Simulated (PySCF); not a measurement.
Lewis adducts of In(H)3. Isolated molecules, 0 K electronic values unless said otherwise. One relaxed conformer stands for each flexible species; it need not be the lowest. Strings in code marks are SMILES.

The numbers are results of PBE0-D4/def2-TZVP // PBE0-D4/def2-SVP in PySCF, not measurements. Excitations are Tamm–Dancoff values on a coarser integration grid. The basis has no diffuse functions, so Rydberg states are missing or too high.

```csv
species,T1 excitation (TDA) (eV),LUMO (eV),S1 oscillator strength
adduct with NH3 ([In(H)3(NH3)]),5.32,-0.56,0.003
adduct with N(CH3)3 ([In(H)3(N(CH3)3)]),…,-0.06,0.004
free base CH3CN,…,–,0.000
free base S(CH3)2 (`CSC`),4.93,–,0.000
```

Question: Fill in the missing entries.

Answer: 
- adduct with N(CH3)3 ([In(H)3(N(CH3)3)]), T1 excitation (TDA) (eV): 5.59
- free base CH3CN, T1 excitation (TDA) (eV): 6.26
